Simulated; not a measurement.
**SiH2 (singlet): trial inputs and their diagnosis at distance Si1–H2 = 1.850 Å**

2 inputs are run for SiH2 (singlet) as typed; the log has to tell whether the result can be used and what must change.

Method: the settings change from run to run; program: unnamed code, Gaussian basis.

## 1. The system

The geometry derives from a PBE0/def2-TZVP stationary point (not a proven minimum). One bond is set to the value named and the two fragments are kept rigid.

3 atoms, charge 0, spin multiplicity 1.

Atoms are counted from 1 here; the program's logs count them from 0.

Bond lengths: Si1–H3 1.526 Å.

## 2. Try 1

in.yaml

```yaml
crystal:
  periodic: [false, false, false]
  atoms:
    - {symbol: Si, position_ang: [0.000000, -0.079078, 0.007763]}
    - {symbol: H, position_ang: [0.000000, 1.215228, -1.314081]}
    - {symbol: H, position_ang: [0.000000, 0.988226, 1.097775]}
basis:
  gaussian: {orbitals: cc-pVDZ}
correlation: {active_space: {window: {electrons: 2, orbitals: 2}, places: [1, 2]}}
```

Run with:

```bash
> dft run in.yaml --threads 1 --pin off --events-out ev --progress --plain --max-ram 2393MiB
```

Output:

```text
Error: invalid value for `correlation.active_space`: name one of window, places and ras
```

It took 0.03 s on 1 thread of Arm Neoverse V1, shared host.

**Diagnosis.** The run was refused. The active space is defined twice. Cure: keep one definition.

## 3. Try 2

in.yaml

```yaml
crystal:
  periodic: [false, false, false]
  atoms:
    - {symbol: Si, position_ang: [0.000000, -0.079078, 0.007763]}
    - {symbol: H, position_ang: [0.000000, 1.215228, -1.314081]}
    - {symbol: H, position_ang: [0.000000, 0.988226, 1.097775]}
basis:
  gaussian: {orbitals: aug-cc-pVDZ}
correlation: {active_space: {window: {electrons: 2, orbitals: 2}, states: [{multiplicity: 2, weights: []}]}}
scf: {omitted_lower_state_checks: [cluster_reference]}
```

Launched as before.

Output:

```text
Error: set 0 has no weights, but each of its states needs one positive weight
```

Wall time 0.03 s (1 thread of Arm Neoverse V1, shared host).

**Diagnosis.** The run was refused. The states' weights or spin are impossible. Fix: give positive weights and a multiplicity that fits.

## 4. How the runs ended

| try | level | ended | cause | time |
| --- | --- | --- | --- | --- |
| 1 | CASSCF(2,2)/cc-pVDZ | refused | the active space is defined twice | 0.03 s |
| 2 | CASSCF(2,2)/aug-cc-pVDZ | refused | the states' weights or spin are impossible | 0.03 s |

2 refused.
